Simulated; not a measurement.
**How the LA phonon frequency at L of rock-salt YN moves with the method**

No measured frequency is used here.

```tsv
level (code)	value (cm⁻¹)	cell (Å³/atom)
LDA	301	14.50
PBE	301	14.76
r²SCAN	___	14.67
```

Task: Fill in the missing entries.

Result: 
- r²SCAN, value (cm⁻¹): 311

Values are at the level's own equilibrium cell; LDA at the measured cell. Cutoffs and k meshes differ between the levels. The program's density-functional and Hartree–Fock values are scalar-relativistic unless marked +SOC, with PAW data made under PBE.
